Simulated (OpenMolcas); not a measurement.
**quartet SiH: levels of theory compared**

We compute a comparison of 6 runs (UHF/6-311G, UM06-2X/6-311G, UPBE0/6-311G, USVWN5/6-311G, ROMP2/6-311G, ROCCSD(T)/6-311G) of quartet SiH. 

The calculation is run with OpenMolcas 26.06.

### Step 1. The system as given

SiH has 2 atoms, charge 0, and is taken as a quartet. As SMILES of the parent species, `[SiH]`. The shape is that of a GFN2-xTB optimisation. That shape belongs to the parent species and isn't relaxed for this state.

Bond lengths: Si1–H2 1.517 Å.

### Step 2. The energy at UHF/6-311G (run 1)

test.input reads:

```
>>> EXPORT MOLCAS_PRINT=2

&GATEWAY
 BasLib=$CurrDir
 Coord
 2
 angstrom
 Si       0.000000       0.000000       0.000000
 H        0.000000       0.000000       1.516560
 Basis=6-311G
 Group=NoSym

&SEWARD

&SCF
 UHF
 Spin=4
 Thresholds=1e-10 1e-07 1e-07 1e-05
 PrOrbitals=1 1
```

The basis set 6-311G is read from a file made from the Basis Set Exchange's data (not shown).

The run is started by

```console
$ export MOLCAS_MEM=1860
$ pymolcas test.input > test.log
```

What it wrote:

```text
--- Start Module: gateway ---
[...]
--- Stop Module: gateway /rc=_RC_ALL_IS_WELL_ ---
--- Start Module: seward ---
[...]
      Basis functions           24
--- Stop Module: seward /rc=_RC_ALL_IS_WELL_ ---
[...]
--- Start Module: scf ---
[...]
       Convergence after  16 Iterations
[...]
::    Total SCF energy                               -289.3842454837
[...]
      Total spin, S                                     1.5002404081
[...]
      Total electronic charge=   15.000000
      Total            charge=   -0.000000
[...]
      Dipole Moment (debye):
      Origin of the operator (angstrom)=    0.0000    0.0000    0.0527
                   X=  3.8335E-16               Y=  2.4774E-17               Z= -5.3487E-01           Total=  5.3487E-01
      Quadrupole Moment (debye*angstrom):
[...]
--- Stop Module: scf /rc=_RC_ALL_IS_WELL_ ---
[...]
```

It took 5.4 s on 1 thread of AMD EPYC 7R43 (Zen 3), shared host; peak memory 0.37 GiB.

### Step 3. The energy at UM06-2X/6-311G (run 2)

test.input, as its differences from that of step 2:

```diff
@@ -1,3 +1 @@
->>> EXPORT MOLCAS_PRINT=2
-
 &GATEWAY
@@ -13,2 +11,5 @@
 &SEWARD
+ GridInput
+ Grid=UltraFine
+ End of Grid
 
@@ -17,2 +18,3 @@
  Spin=4
+ KSDFT=M062X
  Thresholds=1e-10 1e-07 1e-07 1e-05
```

The basis set 6-311G is read from a file made from the Basis Set Exchange's data (not shown).

The run is started by

```console
$ export MOLCAS_MEM=1860
$ pymolcas test.input > test.log
```

What it wrote:

```text
--- Start Module: gateway ---
[...]
--- Stop Module: gateway /rc=_RC_ALL_IS_WELL_ ---
--- Start Module: seward ---
[...]
      Basis functions           24
--- Stop Module: seward /rc=_RC_ALL_IS_WELL_ ---
[...]
--- Start Module: scf ---
[...]
       Convergence after  14 Iterations
[...]
::    Total KS-DFT energy                            -289.8937920876
[...]
      Total spin, S                                     1.5003672361
[...]
      Total electronic charge=   15.000000
      Total            charge=   -0.000000
[...]
      Dipole Moment (debye):
      Origin of the operator (angstrom)=    0.0000    0.0000    0.0527
                   X=  5.2893E-16               Y=  8.8139E-18               Z= -9.1868E-02           Total=  9.1868E-02
      Quadrupole Moment (debye*angstrom):
[...]
--- Stop Module: scf /rc=_RC_ALL_IS_WELL_ ---
[...]
```

It took 13 s on 1 thread of AMD EPYC 7R43 (Zen 3), shared host; peak memory 0.36 GiB.

Runs 3 to 4 aren't shown in full; the table further down has their settings and results.

### Step 4. A single-point energy at ROMP2/6-311G (run 5)

test.input reads:

```
>>> EXPORT MOLCAS_PRINT=2

&gateway
 baslib=$CurrDir
 coord
 2
 angstrom
 Si       0.000000       0.000000       0.000000
 H        0.000000       0.000000       1.516560
 basis=6-311G
 group=NoSym

&seward

&scf
 uhf
 spin=4
 thresholds=1e-10 1e-07 1e-07 1e-05
 prorbitals=1 1

&rasscf
 fileorb=$Project.UnaOrb
 spin=4
 nactel=3 0 0
 inactive=6
 ras2=3
 outorbitals=Canonical
 orblisting=Nothing

&caspt2
 ipea=0.0
 frozen=5
```

The basis set 6-311G is read from a file made from the Basis Set Exchange's data (not shown).

The run is started by

```console
$ export MOLCAS_MEM=1860
$ pymolcas test.input > test.log
```

What it wrote:

```text
--- Start Module: gateway ---
[...]
--- Stop Module: gateway /rc=_RC_ALL_IS_WELL_ ---
[...]
      Basis functions           24
[...]
       Convergence after  16 Iterations
[...]
::    Total SCF energy                               -289.3842454837
[...]
      Total spin, S                                     1.5002404081
[...]
--- Start Module: rasscf ---
[...]
      Number of active orbitals                  3
[...]
      Spin quantum number                      1.5
[...]
      Active orbitals                            3
[...]
      Number of CSFs                             1
[...]
      Number of root(s) required                 1
[...]
      Convergence after  7 iterations
[...]
      printout of CI-coefficients larger than  0.05 for root  1
      energy=    -289.383714
      conf/sym  111     Coeff  Weight
             1  uuu   1.00000 1.00000
      Natural orbitals and occupation numbers for root  1
      sym 1:   1.000000   1.000000   1.000000
      ************************************************************************************************************************
      *                                                    Final results                                                     *
[...]
::    RASSCF root number  1 Total energy:   -289.38371436
[...]
      Total electronic charge=   15.000000
      Total            charge=   -0.000000
[...]
      Dipole Moment (debye):
      Origin of the operator (angstrom)=    0.0000    0.0000    0.0527
                   X=  8.0272E-09               Y= -4.3066E-09               Z= -5.4924E-01           Total=  5.4924E-01
      Quadrupole Moment (debye*angstrom):
[...]
--- Stop Module: rasscf /rc=_RC_ALL_IS_WELL_ ---
[...]
--- Start Module: caspt2 ---
[...]
 ###    WARNING: User changed nr of frozen orbitals.                         ###
 ###############################################################################
[...]
      E2 (Variational):          -0.0261255540
      Total energy:            -289.4098399105
[...]
      Reference weight:           0.98217
[...]
::    CASPT2 Root  1     Total energy:   -289.40983991
[...]
--- Stop Module: caspt2 /rc=_RC_ALL_IS_WELL_ ---
[...]
```

Run time: 7.2 s. Hardware: 1 thread of AMD EPYC 7R43 (Zen 3), shared host; peak memory 0.37 GiB.

### Step 5. A single-point energy at ROCCSD(T)/6-311G (run 6)

test.inp reads:

```
&GATEWAY
 BasLib
 $CurrDir
 Coord
 2
 angstrom
 Si       0.000000       0.000000       0.000000
 H        0.000000       0.000000       1.516560
 Basis
 6-311G
 Group
 NoSym

&SEWARD

&SCF
 UHF
 Spin
 4
 Thresholds
 1e-10 1e-07 1e-07 1e-05
 PrOrbitals
 1 1

&RASSCF
 FileOrb
 $Project.UnaOrb
 Spin
 4
 Nactel
 3 0 0
 Inactive
 6
 Ras2
 3
 OutOrbitals
 Canonical
 OrbListing
 Nothing

&MOTRA
 JobIph
 Frozen
 5

&CCSDT
 CCT
 Triples
 3
 Iterations
 80
 Accuracy
 1e-08
 Extrapolation
 5 4
```

The basis set 6-311G is read from a file made from the Basis Set Exchange's data (not shown).

The run is started by

```console
$ export MOLCAS_MEM=1860
$ pymolcas test.inp > test.log
```

What it wrote:

```text
--- Start Module: gateway ---
[...]
--- Stop Module: gateway /rc=_RC_ALL_IS_WELL_ ---
[...]
      Basis functions           24
[...]
       Convergence after  16 Iterations
[...]
::    Total SCF energy                               -289.3842454837
[...]
      Total spin, S                                     1.5002404081
[...]
      Number of active orbitals                  3
[...]
      Spin quantum number                      1.5
[...]
      Active orbitals                            3
[...]
      Number of CSFs                             1
[...]
      Number of root(s) required                 1
[...]
      Convergence after  7 iterations
[...]
      printout of CI-coefficients larger than  0.05 for root  1
      energy=    -289.383714
      conf/sym  111     Coeff  Weight
             1  uuu   1.00000 1.00000
      Natural orbitals and occupation numbers for root  1
      sym 1:   1.000000   1.000000   1.000000
      ************************************************************************************************************************
      *                                                    Final results                                                     *
[...]
::    RASSCF root number  1 Total energy:   -289.38371436
[...]
      Total electronic charge=   15.000000
      Total            charge=   -0.000000
[...]
      Dipole Moment (debye):
      Origin of the operator (angstrom)=    0.0000    0.0000    0.0527
                   X=  8.0272E-09               Y= -4.3066E-09               Z= -5.4924E-01           Total=  5.4924E-01
      Quadrupole Moment (debye*angstrom):
[...]
--- Start Module: motra ---
[...]
      *** WARNING: Default frozen orbitals is overwritten by user input.
      *** Default values:   2
[...]
--- Stop Module: motra /rc=_RC_ALL_IS_WELL_ ---
--- Start Module: ccsdt ---
[...]
      Convergence after                    14  Iterations
      Total energy (diff) :    -289.41838085      -0.00000001
[...]
 METHOD                       : CCSD+T(CCSD)+<T3(1)WT1>+<T3(1)UT2> = CCSD(T)
[...]
       CCSD     =      -289.4183808509386
[...]
--- Stop Module: ccsdt /rc=_RC_ALL_IS_WELL_ ---
[...]
```

It took 7.8 s on 1 thread of AMD EPYC 7R43 (Zen 3), shared host; peak memory 0.37 GiB.

### Step 6. The series

```csv
run,level,integration grid,frozen core orbitals,energy (Eh),dipole moment (D),HOMO energy (eV),⟨S²⟩,wall time
1,UHF/6-311G,–,–,-289.384245,0.53,-8.70,3.751,5.4 s
2,UM06-2X/6-311G,UltraFine,–,-289.893792,0.09,-6.62,3.751,13 s
3,UPBE0/6-311G,UltraFine,–,-289.798227,0.03,-5.95,3.751,6.9 s
4,USVWN5/6-311G,UltraFine,–,-288.748193,0.20,-4.86,3.750,11 s
5,ROMP2/6-311G,–,5,-289.409840,–,–,–,7.2 s
6,ROCCSD(T)/6-311G,–,5,-289.418702,–,–,–,7.8 s
```

### Step 7. Summary of results

```
             quantity          value
  run 6: total energy  -289.41870 Eh
run 6: (T) correction      -0.32 mEh
```

What this shows: Over runs 1, 2, 3, 4 the dipole moment (its size) runs from 0.03 D (UPBE0/6-311G) to 0.53 D (UHF/6-311G). Totals of different functionals can't be ranked against each other. All runs together took 51 s, the longest 13 s.
